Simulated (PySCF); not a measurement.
Isomers of C5H8S.

All values: CAM-B3LYP/def2-SVPD (PySCF) at GFN2-xTB geometries, gas phase, one conformer each. Core orbitals are frozen in the response; Δα² is half the sum of the squared differences of the principal polarisabilities.

Task: Rank by polarisability anisotropy Δα, lowest first.
A. `[CH:1]#[C:2][CH2:3][S:4][CH2:5][CH3:6]` with C2–C3–S4–C5 -57°, C3–S4–C5–C6 -74°
B. `[CH:1]1=[CH:2][S:3][CH2:4][CH2:5][CH2:6]1` with C1–C2–S3–C4 -9°, C2–S3–C4–C5 42°, S3–C4–C5–C6 -68°, C4–C5–C6–C1 55°
C. `[CH3:1][CH2:2][CH2:3][CH:4]=[C:5]=[S:6]` with C1–C2–C3–C4 -65°, C2–C3–C4–C5 113°
D. `[CH2:1]=[C:2]1[CH2:3][CH:4]([SH:5])[CH2:6]1` with C3–C4–S5–H -52°
E. `C1C[C@@H](C)C1=S`

Result: A (3.34 Å³), B (4.09 Å³), E (4.59 Å³), D (5.07 Å³), C (8.16 Å³).

Task: Rank by dipole moment, highest first.
A. `C[C@@H]1CCC1=S`
B. `[CH3:1][CH2:2][C:3]([CH3:4])=[C:5]=[S:6]` with C1–C2–C3–C4 -81°
C. `[CH:1]#[C:2][CH2:3][S:4][CH2:5][CH3:6]` with C2–C3–S4–C5 -57°, C3–S4–C5–C6 -74° (propargyl ethyl sulfide)
D. `[CH:1]1=[CH:2][S:3][CH2:4][CH2:5][CH2:6]1` with C1–C2–S3–C4 -9°, C2–S3–C4–C5 42°, S3–C4–C5–C6 -68°, C4–C5–C6–C1 55°

Result: A (2.97 D), B (2.21 D), D (1.80 D), C (1.46 D).

Task: Rank by mean static polarisability, highest first.
A. `[CH:1]1=[CH:2][S:3][CH2:4][CH2:5][CH2:6]1` with C1–C2–S3–C4 -9°, C2–S3–C4–C5 42°, S3–C4–C5–C6 -68°, C4–C5–C6–C1 55°
B. `[CH:1]#[C:2][CH2:3][S:4][CH2:5][CH3:6]` with C2–C3–S4–C5 -57°, C3–S4–C5–C6 -74° (propargyl ethyl sulfide)
C. `[CH3:1][CH2:2][CH2:3][CH:4]=[C:5]=[S:6]` with C1–C2–C3–C4 -65°, C2–C3–C4–C5 113°

Result: C (12.55 Å³), B (11.74 Å³), A (11.30 Å³).

All values together:

| SMILES | μ (D) | HOMO (eV) | LUMO (eV) | α (Å³) | Δα (Å³) |
| --- | --- | --- | --- | --- | --- |
| C[C@@H]1CCC1=S | 2.97 | -7.64 | -0.91 | 11.71 | 4.59 |
| C#CCSCC | 1.46 | -7.86 | 1.09 | 11.74 | 3.34 |
| CCCC=C=S | 1.91 | -7.51 | -0.92 | 12.55 | 8.16 |
| C1=CSCCC1 | 1.80 | -7.19 | 1.13 | 11.30 | 4.09 |
| CCC(C)=C=S | 2.21 | -7.22 | -0.77 | 12.74 | 8.28 |
| C=C1CC(S)C1 | 1.37 | -8.17 | 0.93 | 11.69 | 5.07 |

Conformers: `[CH:1]#[C:2][CH2:3][S:4][CH2:5][CH3:6]` with C2–C3–S4–C5 -57°, C3–S4–C5–C6 -74°; `[CH3:1][CH2:2][CH2:3][CH:4]=[C:5]=[S:6]` with C1–C2–C3–C4 -65°, C2–C3–C4–C5 113°; `[CH:1]1=[CH:2][S:3][CH2:4][CH2:5][CH2:6]1` with C1–C2–S3–C4 -9°, C2–S3–C4–C5 42°, S3–C4–C5–C6 -68°, C4–C5–C6–C1 55°; `[CH3:1][CH2:2][C:3]([CH3:4])=[C:5]=[S:6]` with C1–C2–C3–C4 -81°; `[CH2:1]=[C:2]1[CH2:3][CH:4]([SH:5])[CH2:6]1` with C3–C4–S5–H -52°.

Timing: 6 timed runs behind this (TDDFT CAM-B3LYP/def2-SVPD; inputs of 14 atoms) needed 27 to 92 s of wall time each (median 35 s), on one thread of various Arm Neoverse and Intel Xeon processors (where recorded). Some hosts were shared with other jobs.
